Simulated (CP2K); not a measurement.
# PBE0/aug-cc-pVDZ run of Si2H6 (disilane)

Aim: the energy change on altering one bond length of Si2H6 (disilane) at PBE0/aug-cc-pVDZ, from 2 runs. 

The results are computed with CP2K 2026.2.

## 1. Starting point

Si2H6 has 8 atoms, charge 0, and is taken as a singlet. As SMILES, `[SiH3][SiH3]`. The shape is that of a PBE0-D4/def2-TZVP optimisation.

Bond lengths: Si1–Si2 2.338 Å, Si1–H3 1.488 Å, Si1–H4 1.488 Å, Si1–H5 1.488 Å, Si2–H6 1.488 Å, Si2–H7 1.488 Å, Si2–H8 1.488 Å. Some angles: Si1–Si2–H6 110.3°, Si1–Si2–H7 110.3°, Si1–Si2–H8 110.3°, Si2–Si1–H3 110.3°, Si2–Si1–H4 110.3°, Si2–Si1–H5 110.3°, H6–Si2–H7 108.7°, H6–Si2–H8 108.7°, H7–Si2–H8 108.7°, H3–Si1–H4 108.7°.

## 2. The energy at PBE0/aug-cc-pVDZ

Contents of gas.inp:

```
&GLOBAL
   PROJECT gas
   RUN_TYPE ENERGY
   PRINT_LEVEL MEDIUM
&END

&FORCE_EVAL
   METHOD QS
   &DFT
      BASIS_SET_FILE_NAME ./aug_cc_pvdz.basis
      POTENTIAL_FILE_NAME POTENTIAL
      CHARGE 0
      MULTIPLICITY 1
      # Quickstep
      &QS
         METHOD GAPW
         EPS_DEFAULT 1.0E-10
      &END
      &MGRID
         CUTOFF 280
         REL_CUTOFF 50
         NGRIDS 4
      &END
      &POISSON
         PERIODIC NONE
         POISSON_SOLVER MULTIPOLE
      &END
      # self-consistent field
      &SCF
         SCF_GUESS ATOMIC
         EPS_SCF 1.0E-07
         MAX_SCF 100
         ADDED_MOS 10
         &DIAGONALIZATION
            ALGORITHM STANDARD
         &END
         &MIXING
            METHOD DIRECT_P_MIXING
            ALPHA 0.4
         &END
      &END
      # functional
      &XC
         &XC_FUNCTIONAL
            &HYB_GGA_XC_PBEH
            &END
         &END
         &HF
            FRACTION 0.25
            &SCREENING
               EPS_SCHWARZ 1.0E-10
               SCREEN_ON_INITIAL_P F
            &END
            &INTERACTION_POTENTIAL
               POTENTIAL_TYPE COULOMB
            &END
            &MEMORY
               MAX_MEMORY 1050
            &END
         &END
      &END
      # extra output
      &PRINT
         &MOMENTS
            PERIODIC F
            REFERENCE COM
            MAX_MOMENT 1
         &END
         &MO ON
            ENERGIES T
            OCCUPATION_NUMBERS T
            NDIGITS 6
            &EACH
               QS_SCF 0
            &END
            ADD_LAST NUMERIC
         &END
         &LOWDIN ON
         &END
         &HIRSHFELD OFF
         &END
      &END
   &END
   # atoms, cell and kinds
   &SUBSYS
      &CELL
         ABC [angstrom] 11 11.9 12.2
         PERIODIC NONE
      &END
      &COORD
         Si     5.149450     6.448400     5.102900
         Si     5.853450     5.453800     7.098800
         H      6.323850     6.906400     4.312900
         H      4.377050     5.474300     4.285900
         H      4.281950     7.622300     5.389900
         H      6.628950     6.426800     7.914100
         H      6.718050     4.277700     6.811800
         H      4.678950     4.999000     7.890400
      &END
      &KIND Si
         BASIS_SET aug-cc-pVDZ
         POTENTIAL ALL
         LEBEDEV_GRID 194
         RADIAL_GRID 100
      &END
      &KIND H
         BASIS_SET aug-cc-pVDZ
         POTENTIAL ALL
         LEBEDEV_GRID 194
         RADIAL_GRID 100
      &END
   &END
&END
```

The run is started by

```console
OMP_NUM_THREADS=1 cp2k.psmp -i gas.inp > gas.out 2>&1
```

Output (excerpt; [...] marks lines left out):

```text
CP2K| version string:                                       CP2K version 2026.2
[...]
 GLOBAL| Method name                                                        CP2K
[...]
 GLOBAL| Run type                                                         ENERGY
[...]
 DFT| Spin restricted Kohn-Sham (RKS) calculation                            RKS
 DFT| Multiplicity                                                             1
[...]
 DFT| Charge                                                                   0
[...]
 FUNCTIONAL| HYB_GGA_XC_PBEH:
[...]
 QS| Method:                                                                GAPW
[...]
 QS| Density cutoff [a.u.]:                                                140.0
[...]
 QS| Relative density cutoff [a.u.]:                                        25.0
[...]
                             - Atoms:                                          8
[...]
                             - Spherical basis functions:                    108
[...]
 Number of electrons:                                                         34
[...]
     1 P_Mix/Diag. 0.40E+00   11.1     0.84103801      -582.3448301551 -5.82E+02
[...]
    15 DIIS/Diag.  0.15E-08    2.5     0.00000002      -582.3158110185 -1.14E-13
  *** SCF run converged in    15 steps ***
[...]
  Overlap energy of the core charge distribution:               0.00000017976547
  Self energy of the core charge distribution:               -259.78365824267144
  Core Hamiltonian energy:                                   -320.91353573949289
  Hartree energy:                                              66.53541835685289
  Exchange-correlation energy:                                 -7.76431239335427
  Hartree-Fock Exchange energy:                               -10.69350478280052
[...]
                     Mulliken Population Analysis
 #  Atom  Element  Kind  Atomic population                           Net charge
       1     Si       1         14.762488                             -0.762488
       2     Si       1         14.762483                             -0.762483
       3     H        2          0.745978                              0.254022
       4     H        2          0.745868                              0.254132
       5     H        2          0.745684                              0.254316
       6     H        2          0.745831                              0.254169
       7     H        2          0.745739                              0.254261
       8     H        2          0.745929                              0.254071
 # Total charge                             34.000000                 -0.000000
[...]
  Dipole moment [Debye]
    X= -0.9831100E-04 Y=  0.1036810E-03 Z=  0.1163146E-03  Total=      0.0001842
 ENERGY| Total FORCE_EVAL ( QS ) energy [hartree]           -582.315811018457566
[...]
```

Run time: 48 s. Hardware: 1 thread of Arm Neoverse V1, shared host; peak memory 0.9 GiB.

## 3. The distorted shape

Contents of run.inp:

```
&GLOBAL
  PROJECT_NAME run
  RUN_TYPE ENERGY
  PRINT_LEVEL MEDIUM
&END GLOBAL

&FORCE_EVAL
  METHOD Quickstep
  &DFT
    BASIS_SET_FILE_NAME ./aug_cc_pvdz.basis
    POTENTIAL_FILE_NAME POTENTIAL
    &QS
      METHOD GAPW
      EPS_DEFAULT 1.0E-10
    &END QS
    &MGRID
      CUTOFF 280
      REL_CUTOFF 50
      NGRIDS 4
    &END MGRID
    &POISSON
      PERIODIC NONE
      POISSON_SOLVER MULTIPOLE
    &END POISSON
    &SCF
      SCF_GUESS ATOMIC
      EPS_SCF 1.0E-07
      MAX_SCF 150
      ADDED_MOS 5
      &DIAGONALIZATION
        ALGORITHM STANDARD
      &END DIAGONALIZATION
      &MIXING
        METHOD DIRECT_P_MIXING
        ALPHA 0.4
      &END MIXING
    &END SCF
    &XC
      &XC_FUNCTIONAL
        &HYB_GGA_XC_PBEH
        &END HYB_GGA_XC_PBEH
      &END XC_FUNCTIONAL
      &HF
        FRACTION 0.25
        &SCREENING
          EPS_SCHWARZ 1.0E-10
        &END SCREENING
        &MEMORY
          MAX_MEMORY 1050
        &END MEMORY
      &END HF
    &END XC
    &PRINT
      &MOMENTS
        PERIODIC F
        REFERENCE COM
        MAX_MOMENT 1
      &END MOMENTS
      &MO ON
        ENERGIES T
        OCCUPATION_NUMBERS T
        NDIGITS 6
        &EACH
          QS_SCF 0
        &END EACH
        ADD_LAST NUMERIC
      &END MO
      &LOWDIN ON
      &END LOWDIN
      &HIRSHFELD OFF
      &END HIRSHFELD
      &MO_MOLDEN ON
        NDIGITS 8
      &END MO_MOLDEN
    &END PRINT
  &END DFT
  &SUBSYS
    &CELL
      ABC 11.3 12.3 12.2
      PERIODIC NONE
    &END CELL
    &COORD
      Si     5.429579     6.472310     5.102900
      Si     6.133579     5.477710     7.098800
      H      6.603979     6.930310     4.312900
      H      4.657179     5.498210     4.285900
      H      4.301821     7.998390     5.476003
      H      6.909079     6.450710     7.914100
      H      6.998179     4.301610     6.811800
      H      4.959079     5.022910     7.890400
    &END COORD
    &KIND Si
      BASIS_SET aug-cc-pVDZ
      POTENTIAL ALL
      LEBEDEV_GRID 194
      RADIAL_GRID 100
    &END KIND
    &KIND H
      BASIS_SET aug-cc-pVDZ
      POTENTIAL ALL
      LEBEDEV_GRID 194
      RADIAL_GRID 100
    &END KIND
  &END SUBSYS
&END FORCE_EVAL
```

The run is started by

```console
OMP_NUM_THREADS=1 cp2k.psmp -i run.inp -o run.out
```

Output (excerpt; [...] marks lines left out):

```text
CP2K| version string:                                       CP2K version 2026.2
[...]
 GLOBAL| Method name                                                        CP2K
[...]
 GLOBAL| Run type                                                         ENERGY
[...]
 DFT| Spin restricted Kohn-Sham (RKS) calculation                            RKS
 DFT| Multiplicity                                                             1
[...]
 DFT| Charge                                                                   0
[...]
 FUNCTIONAL| HYB_GGA_XC_PBEH:
[...]
 QS| Method:                                                                GAPW
[...]
 QS| Density cutoff [a.u.]:                                                140.0
[...]
 QS| Relative density cutoff [a.u.]:                                        25.0
[...]
                             - Atoms:                                          8
[...]
                             - Spherical basis functions:                    108
[...]
 Number of electrons:                                                         34
[...]
     1 P_Mix/Diag. 0.40E+00   11.2     0.85611007      -582.2441146365 -5.82E+02
[...]
    15 DIIS/Diag.  0.16E-07    2.4     0.00000002      -582.2814286017  0.00E+00
  *** SCF run converged in    15 steps ***
[...]
  Overlap energy of the core charge distribution:               0.00000014981023
  Self energy of the core charge distribution:               -259.78365824267144
  Core Hamiltonian energy:                                   -321.08065698870053
  Hartree energy:                                              66.70105590165977
  Exchange-correlation energy:                                 -7.70834539191536
  Hartree-Fock Exchange energy:                               -10.67061000479292
[...]
  Dipole moment [Debye]
    X=  0.4036949E+00 Y= -0.5472630E+00 Z= -0.1640932E-01  Total=      0.6802468
 ENERGY| Total FORCE_EVAL ( QS ) energy [hartree]           -582.281428601707262
[...]
```

Run time: 47 s. Hardware: 1 thread of Arm Neoverse V1, shared host; peak memory 0.93 GiB.

## 4. What came out

Level: PBE0/aug-cc-pVDZ.

| quantity | value |
| --- | --- |
| first shape: total energy | -582.31581 Eh |
| first shape: dipole moment | 0.00 D |
| first shape: HOMO energy | -8.38 eV |
| first shape: LUMO energy | -0.10 eV |
| first shape: HOMO–LUMO gap | 8.28 eV |
| distorted shape: total energy | -582.28143 Eh |
| distorted shape: dipole moment | 0.68 D |
| distorted shape: HOMO energy | -8.30 eV |
| distorted shape: LUMO energy | -0.91 eV |
| distorted shape: HOMO–LUMO gap | 7.40 eV |
| energy change with the Si1–H5 bond stretched from 1.488 to 1.934 Å | 0.936 eV |

What this shows: With the Si1–H5 bond stretched from 1.488 to 1.934 Å the energy rises by 0.94 eV (21.6 kcal/mol). The first shape isn't relaxed at this level, so the change isn't measured from a minimum.
